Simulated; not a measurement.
Ideal-gas functions of H$_{5}$NSSi (`N[SiH2]S`) at 800 K and 1 bar, from a frequency run at PBE0-D4/def2-TZVP.

Molar mass 79.2 g/mol, point group C1 (symmetry number 1), electronic degeneracy 1, moments of inertia 29.246, 134.266, 154.252 u Å². Harmonic wavenumbers (cm⁻¹, unscaled): 104, 147, 253, 357, 500, 535, 708, 740, 863, 885, 916, 956, 1580, 2221, 2231, 2713, 3617, 3715.

Use S(trans) = R[1.5 ln M + 2.5 ln T − 1.1517]; rotational temperatures θ = 24.2544 K / I; S(rot) = R[ln(√π/σ · √(T³/θAθBθC)) + 1.5]; for each mode x = 1.438777 ν̃/T, S = R[x/(eˣ − 1) − ln(1 − e⁻ˣ)] and H = RT x/(eˣ − 1); 1 cm⁻¹ = 0.0119627 kJ/mol; R = 8.31446 J/(mol·K).

**Question.** By hand: the entropy, in J/(mol·K).

**Answer.** Translation 183.9. Rotation: θ = 0.8293, 0.1806, 0.1572 K, giving 116.2. Vibration, mode by mode: 22.27, 19.40, 14.93, 12.14, 9.47, 8.95, 6.85, 6.53, 5.45, 5.28, 5.04, 4.76, 1.96, 0.78, 0.77, 0.37, 0.09, 0.08, in all 125.1. Electronic 0.0. Sum 425.2 J/(mol·K).

**Question.** By hand: H − E and G − E in kJ/mol, counted from the electronic energy.

**Answer.** Zero-point energy ½ × 23041 × 0.0119627 = 137.8; thermal vibration 49.5; translation, rotation and pV give 4 RT = 26.6. H − E = 213.9 kJ/mol, and G − E = 213.9 − 800 × 425.2/1000 = -126.3 kJ/mol.

Vibration gives 29 % of the entropy, 41.7 J/(mol·K) of it from the modes under 150 cm⁻¹: soft modes count most, and the harmonic formula is weakest for them. The sum counts one conformer and one mirror image; others add a mixing term.

Wall times of runs on this molecule (8 atoms): PBE0-D4/def2-TZVP relaxation, 58 s; PBE0-D4/def2-TZVP vibrational analysis, 75 s. They ran on 2 threads of Arm Neoverse V1. The hosts were shared, and the program was a development build.
